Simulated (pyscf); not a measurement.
Thermochemistry of product channels of `[SiH3][O][SiH3]` + `[NH3]` on the singlet surface, in kJ/mol, from ωB97M-D3(BJ)/def2-TZVP energies (ideal gas, 1 atm, RRHO with modes under 100 cm⁻¹ raised to 100, one conformer, R ln 2 for chiral ones without a mode under 150 cm⁻¹). Optimised with ωB97X-D3(BJ)/def2-SVP in PySCF.

```csv
products,ΔE,ΔH(298 K),ΔG(900 K),ΔG(1200 K)
`[NH2][SiH3]` + `[OH][SiH3]`,(withheld),+56.8,+46.2,(withheld)
`[NH2][SiH2][O][SiH3]` + `[H][H]`,-48.9,-61.9,-41.2,-38.5
```

**Question.** What belongs in the gaps?

**Answer.** 
- `[NH2][SiH3]` + `[OH][SiH3]`, ΔE: +60.4
- `[NH2][SiH3]` + `[OH][SiH3]`, ΔG(1200 K): +41.7

These are energies of the channels, which say nothing of barriers.
